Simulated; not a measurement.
1T (CdI2-type) TaSe₂ (undistorted form, which takes a superstructure on cooling), treated with r²SCAN+rVV10 (PAW).

Run with plane-wave cutoff 560 eV, 18×18×10 k mesh (along the axes of the cell as run), Fermi–Dirac smearing 0.05 eV, scalar-relativistic PAW data made under PBE.

A third-order Birch–Murnaghan fit to the energies gives V0 = 22.124 Å³/atom, B0 = 35.1 GPa, B′ = 11.3.

| V (Å³/atom) | P (GPa) |
|---|---|
| 21.238 | ___ |
| 21.681 | 0.796 |
| 22.123 | 0.002 |
| 22.566 | ___ |
| 23.008 | ___ |

**Question.** Estimate the withheld pressures from this fit; the answers are the runs' own values.

**Answer.** 
- 21.238, P (GPa): 1.780
- 22.566, P (GPa): -0.619
- 23.008, P (GPa): -1.088

The formula P = (3/2) B0 (x^(7/3) − x^(5/3)) [1 + (3/4)(B′ − 4)(x^(2/3) − 1)] with x = V0/V meets the computed pressures within 0.02 GPa when these rounded values are put in.

Shape and atoms are relaxed at each volume.

Note: the relaxation could not lower the start's symmetry, so the cell can be a saddle point above a distorted one; the bulk modulus comes from volumes at which shape and atoms were relaxed.

Spin–orbit coupling is not included; it can open a gap where bands touch, and shift volumes and moduli.

The computed numbers hold no vibrational or temperature effects.
